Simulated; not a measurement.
in.yaml

```yaml
crystal:
  periodic: [false, false, false]
  atoms:
    - {symbol: Hf, position_ang: [0.000000, 0.000000, 0.000000]}
    - {symbol: F, position_ang: [0.000000, 0.000000, 1.816400]}
basis:
  gaussian: {orbitals: def2-SVP}
total_charge: 1
magnetization: {spin_polarized: true, initial_magnetization: 2}
hamiltonian: {xc: {name: r2SCAN0}}
```

```sh
$ dft run in.yaml --threads 1 --pin off --events-out ev --progress --plain --max-ram 2393MiB
```

The program prints:

```
450 factors; integrals over basis functions are off by at most 7.0e-4 eV
mean field evaluation 1: about -3994.6084 eV, gradient 6.6e1 eV
mean field evaluation 2: about -3701.2728 eV, gradient 1.8e2 eV
mean field evaluation 4: about -4009.6156 eV, gradient 5.1e0 eV
mean field evaluation 8: about -4009.7655 eV, gradient 3.7e-1 eV
mean field evaluation 16: about -4009.7976 eV, gradient 4.4e-2 eV
mean field evaluation 32: about -4011.1275 eV, gradient 2.0e-4 eV
mean field evaluation 64: about -4011.1275 eV, gradient 6.0e-6 eV
mean field -4011.12756427 eV, -147.4062191471 hartree, gradient 3.4e-5 eV, S^2 2.003253; 6 other end points of the search recorded, 0 dependent functions left out
reference -4011.12758635 eV, -147.4062199586 hartree; 11, 9 occupied and 35, 37 virtual orbitals, 450 factors
Total energy: -4011.12758635 eV, -147.4062199586 hartree
```

Ran on 1 thread of Intel Xeon 6975P-C, shared host: 8.5 s wall, 0.17 GiB peak host memory.
